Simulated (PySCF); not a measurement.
An unknown is described by computed data only.

Formula: C3H2ClF.

| Quantity | Value |
| --- | --- |
| XPS | Cl2p3/2 205.7, C1s 291.7, C1s 293.2, C1s 294.1, F1s 694.4, Cl1s 2828.2 eV [ΔSCF SCAN, pcX-2 on the ionised atom, pcseg-1 elsewhere, spin-free X2C, 2p3/2 from a spin–orbit splitting computed afterwards within the 2p shell] |
| Dipole | 2.40 D [B3LYP/def2-SVPD] |
| Polarisability | 49.1 au [B3LYP/def2-SVPD] |
| Triplet | lowest triplet excitation (Tamm–Dancoff): 4.77 eV [TDA B3LYP/def2-SVPD] |
| NMR, other nuclei | isotropic shieldings of nuclei other than C and H, by class: 308 (1 F), 719 (1 Cl) ppm [GIAO PBE0/pcSseg-1] |
| UV, first state | lowest singlet excitation: 6.30 eV (197 nm, f = 0.003) [TDDFT B3LYP/def2-SVPD] |
| Rotational structure | rotational constants A, B, C: 9.617, 2.441, 2.090 GHz [PBE0-D3(BJ)/def2-SVP] |
| 1H NMR | chemical shifts (computed TMS as zero) by class: 5.72 (1 H), 4.49 (1 H) ppm [GIAO PBE0/pcSseg-1] |
| 13C NMR | chemical shifts (computed TMS as zero) by class: 155.2 (1 C), 88.8 (1 C), 49.8 (1 C) ppm [GIAO PBE0/pcSseg-1] |

The electronic properties come from PySCF, for the isolated species, density fitting. Levels stand in brackets. Geometry: PBE0-D3(BJ)/def2-SVP; no solvent, vibrations or thermal averaging. Each NMR value is the plain mean over a class of atoms that symmetry, rotation or inversion makes alike.

Task: Give a SMILES that accounts for the data.

Result: Numbering: `[F:1][C:2]1=[CH:3][C@H:4]1[Cl:5]`. Its formula, C3H2ClF, gives 2 degrees of unsaturation: 1 ring and 1 π bond in the structure found. 3 carbons fall into 3 classes; from least to most shielded: vinylic C–F carbon [C2] (155.2 ppm), alkene CH carbon [C3] (88.8 ppm), sp3 C–Cl carbon [C4] (49.8 ppm). Hydrogen classes from least to most shielded: 1 H on an alkene CH carbon, C3 (5.72 ppm), 1 H on an sp3 C–Cl carbon, C4 (4.49 ppm). The other shieldings belong to: 308 ppm, vinyl fluorine [F1]; 719 ppm, alkyl chlorine [Cl5]. The core levels belong to: Cl2p3/2 205.7 eV, alkyl chlorine [Cl5]; C1s 291.7 eV, alkene CH carbon [C3]; C1s 293.2 eV, sp3 C–Cl carbon [C4]; C1s 294.1 eV, vinylic C–F carbon [C2]; F1s 694.4 eV, vinyl fluorine [F1]; Cl1s 2828.2 eV, alkyl chlorine [Cl5]. The hole state at 294.1 eV has ⟨S²⟩ = 0.84 against 0.75, so that value is less sure. The optimised geometry has point group C1 and is an asymmetric top. Structure: `FC1=C[C@H]1Cl`. Computed isomers that give other values at the same levels: `FC1(Cl)C=C1` (13C chemical shifts (computed TMS as zero) by class: 138.3 (2 C), 88.5 (1 C) ppm); `FC1=C(Cl)C1` (13C chemical shifts (computed TMS as zero) by class: 138.2 (1 C), 81.0 (1 C), 30.2 (1 C) ppm); `F[C@@H]1C=C1Cl` (13C chemical shifts (computed TMS as zero) by class: 141.2 (1 C), 121.9 (1 C), 70.1 (1 C) ppm). The assignments are read from this structure; whether some other isomer fits the data as well wasn't checked. The mirror image fits equally.

Time and hardware: 7 timed runs behind this (inputs of 7 atoms) needed 4.4 to 44 s of wall time each (median 5.9 s), on one thread (processor not recorded). Of these: PBE0/pcSseg-1 NMR shielding (4 runs), 4.4 to 5.9 s each; PBE0-D3(BJ)/def2-SVP geometry optimisation, 20 s; TDDFT B3LYP/def2-SVPD, 44 s. The times give a sense of scale, and aren't a controlled comparison.
